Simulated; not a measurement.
Job for the program: R-PBE0/def2-TZVPPD on CH4O (SMILES CO) with ghost functions, monomers drawn apart or pushed together. Files ending in .json are basis or fitting sets from the Basis Set Exchange.

Input:
```yaml
crystal:
  periodic: [false, false, false]
  atoms:
    - {symbol: C, position_ang: [-0.15652583, 0.48939486, 0.21188033]}
    - {symbol: O, position_ang: [-0.17822663, -0.76300003, 0.90543363]}
    - {symbol: H, position_ang: [-0.03892973, 0.33832945, -0.86339618]}
    - {symbol: H, position_ang: [0.70400718, 1.03688556, 0.58944981]}
    - {symbol: H, position_ang: [-1.06008183, 1.07226993, 0.40661723]}
    - {symbol: H, position_ang: [-0.93561465, -1.27924997, 0.60774502]}
basis:
  gaussian:
    orbitals: def2-TZVPPD.json
    ghost_atoms:
      - {symbol: Br, position_ang: [-0.52395005, -0.02001390, 3.84871393]}
      - {symbol: H, position_ang: [-0.31721176, -0.44219693, 2.46814048]}
hamiltonian:
  xc: {name: PBE0}
scf: {lower_state_search: off}
```

Output:

```
WARN dft: RAYON_NUM_THREADS=1 ignored (pool sized by the plan → 1); use --threads N
Functional definition: PBE0
these checks for a lower state are left out or cut short: stability, starts, cluster_reference, orbital_swaps, neighbouring_geometries, increment
integrals: 0.12 GiB planned
1060 factors; their error is unknown
mean field: 1.07 GiB planned
mean field evaluation 1: about -3142.3447 eV, gradient 4.8e1 eV
mean field evaluation 2: about -3138.2862 eV, gradient 6.8e1 eV
mean field evaluation 4: about -3146.7494 eV, gradient 2.5e0 eV
mean field evaluation 8: about -3146.7579 eV, gradient 3.5e-2 eV
mean field -3146.75792917 eV, -115.6412209479 hartree, gradient 2.9e-6 eV, S^2 0.000000; 0 other end points of the search recorded, 0 dependent functions left out
reference -3146.75795888 eV, -115.6412220398 hartree; 9, 9 occupied and 210, 210 virtual orbitals, 1060 factors
Total energy: -3146.75795888 eV, -115.6412220398 hartree
Checks for a lower state left out: stability, starts, cluster_reference, orbital_swaps, neighbouring_geometries, increment
```

The run converged.

Cost: roughly 2.3 core-seconds.
